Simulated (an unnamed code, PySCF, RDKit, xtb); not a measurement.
# Solving CH2FO+, step by step

Only the formula CH2FO+ is given (charge +1). Aim: find the structure of lowest free energy at 298.15 K, then its properties.

Plan: many cheap relaxations first (GFN2-xTB), then density-functional screening, relaxation at PBE0-D3(BJ)/def2-SVP, vibrations and a final energy. The numbers are computed, not measured.

7 further runs of the same task are left out: 7 set aside as unsound or not needed.

### 1 Drawing up candidates

A program enumerates the bonding patterns with one Lewis structure each (two rings at most, one unusual centre or charged pair), with their diastereomers. O–O, O–halogen and N–halogen bonds and N–N–N chains are not drawn. That gives 1 candidate.

```tsv
label	SMILES	spin
c797	O[CH+]F	singlet
```

Candidates are built by distance geometry, with a force field where one applies, in up to four conformers (letters a to d). 16 starts with atoms placed at random are added, to find patterns that the rules miss.

### 2 Search with GFN2-xTB

All 17 starts are relaxed the same way. One of them, c053 (atoms placed at random), in full:

Contents of start.xyz:

```xyz
5
c053
C     -0.148340     0.822760    -0.970660
F     -0.049410     1.462880     0.102590
O     -0.595580     0.209020     1.132220
H     -0.971220     1.381430    -0.126680
H      0.808630     0.716540    -0.923340
```

Run with:

```console
$ xtb start.xyz --gfn 2 --opt --chrg 1
```

Output, cut to the lines that bear on the results:

```text
* xtb version 6.7.1
[...]
          :  # basis functions                  14          :
[...]
          :  # electrons                        18          :
[...]
          :  Hamiltonian                  GFN2-xTB          :
[...]
          :  net charge                          1          :
          :  unpaired electrons                  0          :
[...]
   *** convergence criteria satisfied after 14 iterations ***
[...]
   *** GEOMETRY OPTIMIZATION CONVERGED AFTER 34 ITERATIONS ***
[...]
   *** convergence criteria satisfied after 3 iterations ***
[...]
         ::                     SUMMARY                     ::
         :::::::::::::::::::::::::::::::::::::::::::::::::::::
         :: total energy             -11.378660088095 Eh    ::
         :: gradient norm              0.000093960099 Eh/a0 ::
         :: HOMO-LUMO gap              4.300030855101 eV    ::
         ::.................................................::
         :: SCC energy               -11.497664098008 Eh    ::
         :: -> isotropic ES            0.165654426057 Eh    ::
         :: -> anisotropic ES         -0.017421089367 Eh    ::
         :: -> anisotropic XC          0.005786214308 Eh    ::
         :: -> dispersion             -0.000788698930 Eh    ::
         :: repulsion energy           0.119004009913 Eh    ::
         :: add. restraining           0.000000000000 Eh    ::
         :: total charge               1.000000000000 e     ::
         :::::::::::::::::::::::::::::::::::::::::::::::::::::
[...]
         9        2.0000           -0.7381115             -20.0850 (HOMO)
        10                         -0.5800882             -15.7850 (LUMO)
[...]
     #   Z          covCN         q      C6AA      α(0)
     1   6 C        1.885     0.331    23.759     7.873
     2   9 F        0.844    -0.339    12.772     4.222
     3   8 O        0.856     0.222    12.446     4.730
     4   1 H        0.740     0.480     0.371     0.962
     5   1 H        0.925     0.306     0.692     1.300
[...]
     #   Z sym  total        # sym  WBO       # sym  WBO       # sym  WBO
 ---------------------------------------------------------------------------
     1   6 C    3.736 --     3 O    2.683     5 H    0.877     2 F    0.167
     2   9 F    1.007 --     4 H    0.755     1 C    0.167
     3   8 O    2.798 --     1 C    2.683
     4   1 H    0.770 --     2 F    0.755
     5   1 H    0.906 --     1 C    0.877
 ---------------------------------------------------------------------------
[...]
molecular dipole:
                 x           y           z       tot (Debye)
 q only:       -0.111       1.277      -0.256
   full:       -0.224       1.539      -0.314       4.033
molecular quadrupole (traceless):
[...]
          | TOTAL ENERGY              -11.378660088095 Eh   |
          | GRADIENT NORM               0.000093960099 Eh/α |
          | HOMO-LUMO GAP               4.300030855101 eV   |
           -------------------------------------------------
[...]
```

### 3 What the search left

16 of the 17 relaxations converged; 6 ended on a minimum already found. 10 distinct structures remain:

```tsv
label	start	SMILES after	spin	energy (kcal/mol)	note
c797a	drawn and random	O[CH+]F	singlet	0.0	
c993	random	O[CH+]F	singlet	6.2	
c053	random	C#[O+].F	singlet	24.8	fell apart
c983	random	C#[O+].F	singlet	31.8	fell apart
c937	random	[OH2+][C]F	singlet	59.7	
c103	random	C=[O+]F	singlet	82.8	
c925	random	[CH][OH].[F] ‡	singlet	108.0	fell apart
c165	random	[CH2]1[O][F]1 ‡	singlet	127.3	
c302	random	[CH]1[OH][F]1 ‡	singlet	187.8	
c446	random	[CH][F].[OH] ‡	singlet	200.5	fell apart
```

‡ marks the bonded skeleton alone, with all bonds drawn single: no Lewis structure was assigned that passes a check against the bond lengths.

### 4 Single points on the low minima

A choice of the minima (the low ones first, few conformers of a pattern, up to a cap) and the lowest that fell apart get a single point at r2SCAN-D4/def2-SVP on the tight-binding geometry, and one at HF/STO-3G for comparison. The lowest singlets are also tried as triplets at the same geometry (label ending in t). The first, c797a:

Contents of input.yaml:

```yaml
crystal:
  periodic: [false, false, false]
  atoms:
    - {symbol: C, position_ang: [-2.458971, 0.594379, -0.033885]}
    - {symbol: F, position_ang: [-2.821078, 0.452212, 1.176474]}
    - {symbol: O, position_ang: [-2.147233, -0.349667, -0.740207]}
    - {symbol: H, position_ang: [-2.157358, -1.289270, -0.412595]}
    - {symbol: H, position_ang: [-2.441591, 1.629638, -0.416115]}
basis:
  gaussian:
    orbitals: def2-SVP
total_charge: 1
hamiltonian:
  xc: r2scan
  dispersion: d4
scf:
  lower_state_search: "off"
output: {orbitals: {seedname: orbitals}}
```

Run with:

```console
$ dft run input.yaml --threads 1 --pin off --max-ram 2610MiB --events-out events.jsonl --progress --plain --runs-dir runs
```

Output, cut to the lines that bear on the results:

```text
Warning: RAYON_NUM_THREADS=1 ignored (pool sized by the plan → 1); use --threads N
Functional definition: r2SCAN
  name "r2SCAN"
[...]
565 factors; their error is unknown
[...]
mean field -5816.90545246 eV, -213.7673325378 hartree, gradient 7.7e-7 eV, S^2 0.000000; 0 other end points of the search recorded, 0 dependent functions left out
reference -5816.90545727 eV, -213.7673327144 hartree; 12, 12 occupied and 40, 40 virtual orbitals, 565 factors
Total energy: -5816.91259057 eV, -213.7675948584 hartree
Checks for a lower state left out: stability, starts, cluster_reference, orbital_swaps, neighbouring_geometries, increment
```

Wall time 1 s (1 thread of Intel Xeon Platinum 8259CL at 2.50GHz (Skylake/Cascade Lake), shared host).

Relative energies in kcal/mol, each column from its lowest structure that stays in one piece:

```tsv
label	SMILES	spin	GFN2-xTB	HF/STO-3G	r2SCAN-D4/def2-SVP
c797a	O[CH+]F	singlet	0.0	0.0	0.0
c993	O[CH+]F	singlet	6.2	0.5	0.8
c053	C#[O+].F	singlet	24.8	46.6	19.7
c937	[OH2+][C]F	singlet	59.7	37.4	70.0
c103	C=[O+]F	singlet	82.8	64.0	107.3
c937t	[OH2+][C]F	triplet	–	–	115.2
c797at	O[CH+]F	triplet	–	–	163.9
```

### 5 Refinement at PBE0-D3(BJ)/def2-SVP

3 candidates are relaxed at PBE0-D3(BJ)/def2-SVP (chosen among the lowest in one piece). The first, c797a:

Contents of input.yaml:

```yaml
crystal:
  periodic: [false, false, false]
  atoms:
    - symbol: C
      position_ang: [-2.458971, 0.594379, -0.033885]
    - symbol: F
      position_ang: [-2.821078, 0.452212, 1.176474]
    - symbol: O
      position_ang: [-2.147233, -0.349667, -0.740207]
    - symbol: H
      position_ang: [-2.157358, -1.289270, -0.412595]
    - symbol: H
      position_ang: [-2.441591, 1.629638, -0.416115]
basis:
  gaussian:
    orbitals: def2-SVP
total_charge: 1
hamiltonian:
  xc: {name: PBE0}
  dispersion: d3bj
scf:
  lower_state_search: "off"
relax:
  f_tol: 0.003
```

Run with:

```console
$ dft run input.yaml --threads 1 --pin off --max-ram 2610MiB --events-out events.jsonl --progress --plain --runs-dir runs
```

Output, cut to the lines that bear on the results:

```text
Warning: RAYON_NUM_THREADS=1 ignored (pool sized by the plan → 1); use --threads N
[...]
Functional definition: PBE0
  name "PBE0"
[...]
558 factors; integrals over basis functions are off by at most 2.7e-4 eV
[...]
mean field -5813.78110049 eV, -213.6525147207 hartree, gradient 4.4e-6 eV, S^2 0.000000; 0 other end points of the search recorded, 0 dependent functions left out
[...]
reference -5813.78111301 eV, -213.6525151808 hartree; 12, 12 occupied and 40, 40 virtual orbitals, 558 factors
relax step   1: F+E_penalty+E_count = -5813.81656266 eV  Δ(F+E_penalty+E_count) = +0.000e0 eV  max|allowed force component| = 1.871e0 eV/Å  Δτ_max = 0.0000 Å  (13 SCF iters, accepted)
[...]
relax step   6: F+E_penalty+E_count = -5813.85802885 eV  Δ(F+E_penalty+E_count) = -1.023e-4 eV  max|allowed force component| = 1.165e-2 eV/Å  Δτ_max = 0.0014 Å  (13 SCF iters, accepted)
[...]
relax step   7: F+E_penalty+E_count = -5813.85803111 eV  Δ(F+E_penalty+E_count) = -2.255e-6 eV  max|allowed force component| = 7.814e-4 eV/Å  Δτ_max = 0.0003 Å  (9 SCF iters, accepted)
Total energy: -5813.85804353 eV, -213.6553423254 hartree
Atom 0 at    -2.461087     0.596490    -0.027882 Å, force    -0.000179     0.000336    -0.000527 eV/Å
Atom 1 at    -2.812264     0.415409     1.159545 Å, force     0.000105     0.000015    -0.000046 eV/Å
Atom 2 at    -2.140146    -0.348006    -0.763857 Å, force    -0.000040    -0.000009     0.000369 eV/Å
Atom 3 at    -2.173471    -1.253218    -0.371758 Å, force     0.000012     0.000440    -0.000108 eV/Å
Atom 4 at    -2.439263     1.626617    -0.422376 Å, force     0.000102    -0.000781     0.000312 eV/Å
Dipole moment:     0.070474    -0.063831    -0.206777 e Å
Checks for a lower state left out: stability, starts, cluster_reference, orbital_swaps, neighbouring_geometries, increment
```

Run time: 7.8 s. Hardware: 1 thread of Intel Xeon Platinum 8259CL at 2.50GHz (Skylake/Cascade Lake), shared host.

Energy change by step (eV): 0.0000, -0.0253, -0.0397, -0.0408, -0.0414, -0.0415, -0.0415.

After the run. Bond lengths: C1–F2 1.251 Å, C1–O3 1.240 Å, O3–H4 0.987 Å, C1–H5 1.103 Å. Angles: F2–C1–O3 121.7°, F2–C1–H5 118.7°, O3–C1–H5 119.6°, C1–O3–H4 117.0°.

### 6 Ranking at PBE0-D3(BJ)/def2-SVP

```tsv
label	spin	r2SCAN-D4/def2-SVP (kcal/mol)	PBE0-D3(BJ)/def2-SVP, relaxed (kcal/mol)	time
c797a	singlet	0.0	0.0	7.8 s
c993	singlet	0.8	1.0	6.6 s
c937	singlet	70.0	65.5	9 s
```

c797a: Bond lengths: C1–F2 1.251 Å, C1–O3 1.240 Å, O3–H4 0.987 Å, C1–H5 1.103 Å. Angles: F2–C1–O3 121.7°, F2–C1–H5 118.7°, O3–C1–H5 119.6°, C1–O3–H4 117.0°.

c993: Bond lengths: C1–F2 1.244 Å, C1–O3 1.242 Å, O3–H4 0.982 Å, C1–H5 1.106 Å. Angles: F2–C1–O3 117.3°, F2–C1–H5 117.5°, O3–C1–H5 125.2°, C1–O3–H4 116.2°.

c937: Bond lengths: C1–F2 1.235 Å, C1–O3 1.489 Å, O3–H4 0.983 Å, O3–H5 0.991 Å. Angles: F2–C1–O3 102.9°, C1–O3–H4 115.6°, C1–O3–H5 128.0°, H4–O3–H5 116.4°.

### 7 Are they minima? Harmonic frequencies

The lowest few in one piece go on as finalists. Harmonic vibrations at PBE0-D3(BJ)/def2-SVP test each finalist and give the zero-point energy and the thermal terms. The first, c797a:

Contents of input.yaml:

```yaml
crystal:
  periodic: [false, false, false]
  atoms:
    - {symbol: C, position_ang: [-2.461087, 0.596490, -0.027882]}
    - {symbol: F, position_ang: [-2.812264, 0.415409, 1.159545]}
    - {symbol: O, position_ang: [-2.140146, -0.348006, -0.763857]}
    - {symbol: H, position_ang: [-2.173471, -1.253218, -0.371758]}
    - {symbol: H, position_ang: [-2.439263, 1.626617, -0.422376]}
basis:
  gaussian:
    orbitals: def2-SVP
total_charge: 1
hamiltonian:
  xc: {name: PBE0}
  dispersion: d3bj
scf:
  lower_state_search: "off"
phonons: {}
```

Run with:

```console
$ dft run input.yaml --threads 1 --pin off --max-ram 2610MiB --events-out events.jsonl --progress --plain --runs-dir runs
```

Output, cut to the lines that bear on the results:

```text
Warning: RAYON_NUM_THREADS=1 ignored (pool sized by the plan → 1); use --threads N
[... 2 set-up lines as earlier in the session ...]
[...]
558 factors; integrals over basis functions are off by at most 2.7e-4 eV
[...]
mean field -5813.82247491 eV, -213.6540352025 hartree, gradient 6.0e-6 eV, S^2 0.000000; 0 other end points of the search recorded, 0 dependent functions left out
[...]
reference -5813.82248737 eV, -213.6540356603 hartree; 12, 12 occupied and 40, 40 virtual orbitals, 558 factors
[...]
558 factors; integrals over basis functions are off by at most 2.7e-4 eV
[...]
mean field -5813.82239246 eV, -213.6540321725 hartree, gradient 1.6e-6 eV, S^2 0.000000; 0 other end points of the search recorded, 0 dependent functions left out
[...]
reference -5813.82240492 eV, -213.6540326303 hartree; 12, 12 occupied and 40, 40 virtual orbitals, 558 factors
[...]
558 factors; integrals over basis functions are off by at most 2.7e-4 eV
[...]
reference -5813.82245650 eV, -213.6540345261 hartree; 12, 12 occupied and 40, 40 virtual orbitals, 558 factors
Total energy: -5813.85803982 eV, -213.6553421888 hartree
Atom 0 at    -2.461087     0.596490    -0.027882 Å, force    -0.000195     0.000316    -0.000455 eV/Å
Atom 1 at    -2.812264     0.415409     1.159545 Å, force     0.000104     0.000052    -0.000059 eV/Å
Atom 2 at    -2.140146    -0.348006    -0.763857 Å, force    -0.000024    -0.000036     0.000322 eV/Å
Atom 3 at    -2.173471    -1.253218    -0.371758 Å, force     0.000014     0.000448    -0.000117 eV/Å
Atom 4 at    -2.439263     1.626617    -0.422376 Å, force     0.000101    -0.000780     0.000309 eV/Å
Dipole moment:     0.070474    -0.063832    -0.206779 e Å
Vibrations: 624.55 819.01 1087.47 1127.15 1334.64 1441.54 1761.36 3216.66 3600.51 cm⁻¹, zero-point energy 0.930680 eV
Checks for a lower state left out: stability, starts, cluster_reference, orbital_swaps, neighbouring_geometries, increment
```

It took 26 s on 1 thread of Intel Xeon Platinum 8259CL at 2.50GHz (Skylake/Cascade Lake), shared host.

### 8 Zero-point energy and free-energy terms

At 298.15 K and 1 atm, ideal gas, rigid rotor and harmonic oscillator:

```tsv
label	SMILES	spin	point group	lowest mode (cm⁻¹)	zero-point (kcal/mol)	G − E (kcal/mol)
c797a	O[CH+]F	singlet	Cs	625	21.5	6.3
c993	O[CH+]F	singlet	Cs	667	21.5	6.3
c937	[OH2+][C]F	singlet	Cs	386	18.9	3.5
```

### 9 Last filter: a higher level

Each finalist gets a single point at CCSD(T)/def2-TZVPP.

c797a, CCSD(T)/def2-TZVPP:

Edit input.yaml of step 7 so:

```diff
@@ -10,9 +10,6 @@
   gaussian:
-    orbitals: def2-SVP
+    orbitals: def2-TZVPP
+correlation:
+  method: ccsd_t
+  frozen_orbitals: {H: 0, F: 1, O: 1, C: 1}
 total_charge: 1
-hamiltonian:
-  xc: {name: PBE0}
-  dispersion: d3bj
-scf:
-  lower_state_search: "off"
-phonons: {}
```

Run with:

```console
$ dft run input.yaml --threads 1 --pin off --max-ram 2610MiB --events-out events.jsonl --progress --plain --runs-dir runs
```

Output, cut to the lines that bear on the results:

```text
Warning: RAYON_NUM_THREADS=1 ignored (pool sized by the plan → 1); use --threads N
Functional definition: HF
  name "HF"
[...]
770 factors; integrals over basis functions are off by at most 8.3e-4 eV
[...]
mean field -5799.24676350 eV, -213.1183876881 hartree, gradient 1.2e-6 eV, S^2 0.000000; 0 other end points of the search recorded, 0 dependent functions left out
3 core orbitals not correlated: weight in the atoms' cores, before any rotation towards them, 1.000 or more for the frozen orbitals, at most 0.000 for the correlated occupied ones
reference -5799.24676350 eV, -213.1183876881 hartree; 9, 9 occupied and 109, 109 virtual orbitals, 770 factors
second order -16.88988655 eV of doubles, -0.00000000 eV of singles
cycle   1  -16.65602679 eV  change    2.3e-1 eV  update   9.5e-2
[...]
cycle  10  -17.14001860 eV  change    3.3e-6 eV  update   8.6e-6
perturbative correction -0.61328074 eV, -0.0225376514 hartree
Total energy: -5817.00006284 eV, -213.7708094052 hartree
```

Run time: 13 s. Hardware: 1 thread of Intel Xeon Platinum 8259CL at 2.50GHz (Skylake/Cascade Lake), shared host; peak memory 0.58 GiB.

### 10 c993 at CCSD(T)/def2-TZVPP

Contents of input.yaml:

```yaml
crystal:
  periodic: [false, false, false]
  atoms:
    - {symbol: C, position_ang: [-0.040268, -0.080200, -0.131697]}
    - {symbol: F, position_ang: [-0.214836, 0.187464, -1.333916]}
    - {symbol: O, position_ang: [1.130741, -0.217526, 0.257214]}
    - {symbol: H, position_ang: [1.249634, -0.428563, 1.208972]}
    - {symbol: H, position_ang: [-0.938288, -0.177037, 0.505808]}
basis:
  gaussian: {orbitals: def2-TZVPP}
total_charge: 1
correlation: {method: ccsd_t, frozen_orbitals: {H: 0, F: 1, O: 1, C: 1}}
```

Run with:

```console
$ dft run input.yaml --threads 1 --pin off --max-ram 2610MiB --events-out events.jsonl --progress --plain --runs-dir runs
```

Output, cut to the lines that bear on the results:

```text
Warning: RAYON_NUM_THREADS=1 ignored (pool sized by the plan → 1); use --threads N
[... 2 set-up lines as earlier in the session ...]
[...]
770 factors; integrals over basis functions are off by at most 7.7e-4 eV
[...]
mean field -5799.20423512 eV, -213.1168247990 hartree, gradient 1.3e-6 eV, S^2 0.000000; 0 other end points of the search recorded, 0 dependent functions left out
3 core orbitals not correlated: weight in the atoms' cores, before any rotation towards them, 1.000 or more for the frozen orbitals, at most 0.000 for the correlated occupied ones
reference -5799.20423512 eV, -213.1168247990 hartree; 9, 9 occupied and 109, 109 virtual orbitals, 770 factors
second order -16.89240657 eV of doubles, -0.00000000 eV of singles
cycle   1  -16.65926167 eV  change    2.3e-1 eV  update   9.5e-2
[...]
cycle  10  -17.14082712 eV  change   -7.5e-7 eV  update   8.9e-6
perturbative correction -0.61179969 eV, -0.0224832239 hartree
Total energy: -5816.95686194 eV, -213.7692218012 hartree
```

Wall time 12 s (1 thread of Intel Xeon Platinum 8259CL at 2.50GHz (Skylake/Cascade Lake), shared host); peak memory 0.58 GiB.

For c937 the log finds that unrestricted Hartree-Fock orbitals lie lower, a sign to watch the closed-shell reference there.

### 11 Putting it together

Energies in kcal/mol from c797a; G adds the thermal terms to the CCSD(T)/def2-TZVPP energy. The columns left of the relaxed level are at the tight-binding geometries.

```tsv
label	SMILES	spin	GFN2-xTB	HF/STO-3G	r2SCAN-D4/def2-SVP	PBE0-D3(BJ)/def2-SVP	HF/def2-TZVPP	MP2/def2-TZVPP	CCSD(T)/def2-TZVPP	G	share at equilibrium	T1
c797a	O[CH+]F	singlet	0.0	0.0	0.0	0.0	0.0	0.0	0.0	0.0	85.8 %	0.017
c993	O[CH+]F	singlet	6.2	0.5	0.8	1.0	1.0	0.9	1.0	1.1	14.2 %	0.017
c937	[OH2+][C]F	singlet	59.7	37.4	70.0	65.5	60.7	63.8	59.6	56.8	< 0.1 %	0.016
```

Lowest found: c797a, `O[CH+]F`, a singlet of point group Cs. Bond lengths: C1–F2 1.251 Å, C1–O3 1.240 Å, O3–H4 0.987 Å, C1–H5 1.103 Å. Angles: F2–C1–O3 121.7°, F2–C1–H5 118.7°, O3–C1–H5 119.6°, C1–O3–H4 117.0°.

```xyz
5

C    -2.4611    0.5965   -0.0279
F    -2.8123    0.4154    1.1595
O    -2.1401   -0.3480   -0.7639
H    -2.1735   -1.2532   -0.3718
H    -2.4393    1.6266   -0.4224
```

### 12 Density, orbitals and dipole (PBE0/def2-TZVPD)

Contents of input.yaml:

```yaml
crystal:
  periodic: [false, false, false]
  atoms:
    - {symbol: C, position_ang: [-2.461087, 0.596490, -0.027882]}
    - {symbol: F, position_ang: [-2.812264, 0.415409, 1.159545]}
    - {symbol: O, position_ang: [-2.140146, -0.348006, -0.763857]}
    - {symbol: H, position_ang: [-2.173471, -1.253218, -0.371758]}
    - {symbol: H, position_ang: [-2.439263, 1.626617, -0.422376]}
basis:
  gaussian:
    orbitals: def2-TZVPD
total_charge: 1
output:
  forces: true
  orbitals: {seedname: orbitals}
hamiltonian:
  xc: {name: PBE0}
```

Run with:

```console
$ dft run input.yaml --threads 1 --pin off --max-ram 2610MiB --events-out events.jsonl --progress --plain --runs-dir runs
```

Output, cut to the lines that bear on the results:

```text
Warning: RAYON_NUM_THREADS=1 ignored (pool sized by the plan → 1); use --threads N
[... 2 set-up lines as earlier in the session ...]
[...]
657 factors; their error is unknown
[...]
mean field -5820.76437499 eV, -213.9091453249 hartree, gradient 3.6e-5 eV, S^2 0.000000; 0 other end points of the search recorded, 0 dependent functions left out
[...]
reference -5820.76440077 eV, -213.9091462724 hartree; 12, 12 occupied and 123, 123 virtual orbitals, 657 factors
Total energy: -5820.76440077 eV, -213.9091462724 hartree
Atom 0 at    -2.461087     0.596490    -0.027882 Å, force     0.053578     0.287041    -0.263795 eV/Å
Atom 1 at    -2.812264     0.415409     1.159545 Å, force    -0.046405    -0.008505     0.152344 eV/Å
Atom 2 at    -2.140146    -0.348006    -0.763857 Å, force     0.010897    -0.086954    -0.007489 eV/Å
Atom 3 at    -2.173471    -1.253218    -0.371758 Å, force    -0.009616     0.136538    -0.011936 eV/Å
Atom 4 at    -2.439263     1.626617    -0.422376 Å, force    -0.008454    -0.328119     0.130877 eV/Å
Dipole moment:     0.072311    -0.048860    -0.217406 e Å
```

Wall time 2.9 s (1 thread of Intel Xeon Platinum 8259CL at 2.50GHz (Skylake/Cascade Lake), shared host).

(Part 1 of 2 ends here.)
